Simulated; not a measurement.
One change: `C#CC(C)(C)F` becomes `C#CC(C)(F)Cl`.

PBE0-D4/def2-TZVP geometries, multiplicity 1.

```json
{"property": "LUMO energy (PBE0/def2-TZVPP) / eV", "`C#CC(C)(C)F`": "0.47"}
{"property": "size of the dipole moment (PBE/def2-TZVPP) / D", "`C#CC(C)(C)F`": "1.79"}
{"property": "HOMO energy (B3LYP/def2-TZVPP) / eV", "`C#CC(C)(C)F`": "-7.83"}
{"property": "size of the dipole moment (B3LYP/def2-TZVPP) / D", "`C#CC(C)(C)F`": "1.91"}
{"property": "LUMO energy (B3LYP/def2-TZVPP) / eV", "`C#CC(C)(C)F`": "0.22"}
{"property": "HOMO–LUMO gap (PBE0/def2-TZVPP) / eV", "`C#CC(C)(C)F`": "8.53"}
```

Question: Give the same properties after the change, and the shifts. (Estimate.)

Answer: The calculation gave: 
```json
{"property": "LUMO energy (PBE0/def2-TZVPP) / eV", "`C#CC(C)(F)Cl`": "-0.44", "shift": "-0.91"}
{"property": "size of the dipole moment (PBE/def2-TZVPP) / D", "`C#CC(C)(F)Cl`": "2.13", "shift": "0.34"}
{"property": "HOMO energy (B3LYP/def2-TZVPP) / eV", "`C#CC(C)(F)Cl`": "-8.17", "shift": "-0.34"}
{"property": "size of the dipole moment (B3LYP/def2-TZVPP) / D", "`C#CC(C)(F)Cl`": "2.24", "shift": "0.33"}
{"property": "LUMO energy (B3LYP/def2-TZVPP) / eV", "`C#CC(C)(F)Cl`": "-0.69", "shift": "-0.91"}
{"property": "HOMO–LUMO gap (PBE0/def2-TZVPP) / eV", "`C#CC(C)(F)Cl`": "7.98", "shift": "-0.55"}
```

With PBE0 the HOMO falls by 0.37 eV and the LUMO falls by 0.91 eV, so the gap narrows by about 0.54 eV. PBE moves the HOMO by -0.31 eV and ωB97M-V by -0.33 eV. Dipoles are sizes alone; their direction can turn.

B3LYP here is the variant with VWN-RPA as its local correlation; programs differ in this.

Positive LUMOs are unbound, so they and the gaps depend on the basis.

Wall-clock times of runs on species here (10 to 13 atoms): PBE0-D4/def2-TZVPP single point (2 runs), 1.9 to 2.9 s each; B97M-V/def2-TZVPP single point, 4.3 s; wB97M-V/def2-TZVPP single point (2 runs), 6.5 to 11 s each; PBE0-D4/def2-TZVP relaxation (2 runs), 15 to 34 s each; PBE0-D4/def2-TZVP vibrational analysis, 2 min. They ran on 4 threads of Arm Neoverse V1 or Intel Xeon 6975P-C. The hosts were shared, and the program was a development build.
